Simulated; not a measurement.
Input for the program: U-CCSD(T)/cc-pVTZ on C2H3N (SMILES CC#N), a point of a bond scan (R = 1.963 Å).

Input:
```yaml
crystal:
  periodic: [false, false, false]
  atoms:
    - {symbol: C, position_ang: [-1.17369403, 0.01011984, -0.01999254]}
    - {symbol: C, position_ang: [0.78938711, -0.00680627, 0.01344631]}
    - {symbol: N, position_ang: [1.93852574, -0.01671439, 0.03302057]}
    - {symbol: H, position_ang: [-1.54391131, -0.74150014, -0.71755971]}
    - {symbol: H, position_ang: [-1.56810199, -0.20775440, 0.97276452]}
    - {symbol: H, position_ang: [-1.53551495, 0.98932653, -0.33437015]}
basis:
  gaussian:
    orbitals: cc-pVTZ
correlation: {method: ccsd_t, electrons: outside_noble_gas}
scf: {omitted_lower_state_checks: [cluster_reference]}
magnetization: {spin_polarized: true, initial_magnetization: 0}
```

Output:

```
WARN dft: RAYON_NUM_THREADS=1 ignored (pool sized by the plan → 1); use --threads N
Functional definition: HF
these checks for a lower state are left out or cut short: cluster_reference
integrals: 0.39 GiB planned
764 factors; integrals over basis functions are off by at most 8.3e-4 eV
mean field: 0.30 GiB planned
mean field evaluation 1: about -3586.4126 eV, gradient 2.3e1 eV
mean field evaluation 2: about -3586.4151 eV, gradient 2.3e1 eV
mean field evaluation 4: about -3589.0428 eV, gradient 2.9e0 eV
mean field evaluation 8: about -3589.1336 eV, gradient 9.7e-4 eV
mean field evaluation 16: about -3589.1332 eV, gradient 7.2e-2 eV
mean field -3589.13362591 eV, -131.8982279500 hartree, gradient 3.2e-6 eV, S^2 0.000000; 2 other end points of the search recorded, 0 dependent functions left out
3 core orbitals not correlated
reference -3589.13362591 eV, -131.8982279500 hartree; 8, 8 occupied and 121, 121 virtual orbitals, 764 factors
second order -14.00025841 eV of doubles, -0.00000000 eV of singles
coupled cluster: 1.03 GiB planned
cycle   1  -13.89272947 eV  change    1.1e-1 eV  update   1.0e-1
cycle   2  -14.37603772 eV  change   -4.8e-1 eV  update   3.4e-2
cycle   3  -14.49691948 eV  change   -1.2e-1 eV  update   1.9e-2
cycle   4  -14.50091610 eV  change   -4.0e-3 eV  update   6.0e-3
cycle   5  -14.50168841 eV  change   -7.7e-4 eV  update   3.1e-3
cycle   6  -14.50148323 eV  change    2.1e-4 eV  update   7.5e-4
cycle   7  -14.50131599 eV  change    1.7e-4 eV  update   3.6e-4
cycle   8  -14.50138521 eV  change   -6.9e-5 eV  update   1.5e-4
cycle   9  -14.50136455 eV  change    2.1e-5 eV  update   5.3e-5
cycle  10  -14.50134708 eV  change    1.7e-5 eV  update   1.8e-5
perturbative correction -0.73970877 eV, -0.0271837957 hartree
Total energy: -3604.37468175 eV, -132.4583264215 hartree
Checks for a lower state left out: cluster_reference
```

The run converged.

Cost: roughly 40 core-seconds.
